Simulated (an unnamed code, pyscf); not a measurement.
`[BH2][F]` + `[SiH4]` → `[BH3]` + `[F][SiH3]`, a four-centre exchange on the singlet surface: B–F, H–Si broken, B–H, F–Si formed. PySCF, gas phase, ωB97X-D3(BJ)/def2-SVP geometries. Wave-function energies: unnamed code, frozen core, RHF or UHF references. In kcal/mol, from the separated reactants.

Cost: rough CPU time of the saddle's run relative to CCSD(T)/cc-pV(D+d)Z, from one job on a shared machine, with the HF step and its search for lower states.

```json
[
 {"level": "B3LYP-D3(BJ)/def2-TZVP", "barrier": "17.68", "reaction energy": "+7.01", "cost": "–"},
 {"level": "PBE/def2-TZVP", "barrier": "13.22", "reaction energy": "+9.30", "cost": "–"},
 {"level": "CCSD(T)/cc-pV(D+d)Z", "barrier": "20.22", "reaction energy": "+11.30", "cost": "1"},
 {"level": "CCSDT(Q)/cc-pV(D+d)Z", "barrier": "20.14", "reaction energy": "+11.36", "cost": "200"},
 {"level": "CCSD(T)/cc-pV(T+d)Z", "barrier": "18.08", "reaction energy": "+7.61", "cost": "16"},
 {"level": "CCSD(T)/cc-pV(Q+d)Z", "barrier": "16.87", "reaction energy": "+5.76", "cost": "–"}
]
```

In cc-pV(D+d)Z, going from CCSD(T) to CCSDT(Q) shifts the barrier by -0.08 and the reaction energy by +0.06 kcal/mol. With HF in the quadruple-zeta basis and the correlation energy extrapolated as X⁻³ from X = 3, 4, CCSD(T) gives 16.33 and +5.31; adding the double-zeta shift gives ΔE‡ = 16.25 and ΔE = +5.37 kcal/mol, without core correlation, relativity or geometry relaxation at these levels. On the product side the descent ends in a complex, 4.35 kcal/mol under the separated species and 13.16 kcal/mol under the saddle at ωB97X-D3(BJ)/def2-TZVP. The same reactants have a lower saddle, for an identity exchange that gives H₂B–F + SiH₄ back (barrier +8.85 kcal/mol at ωB97M-D3(BJ), against +15.86 kcal/mol here). This is the saddle that the search found; another between the same sides may lie lower.
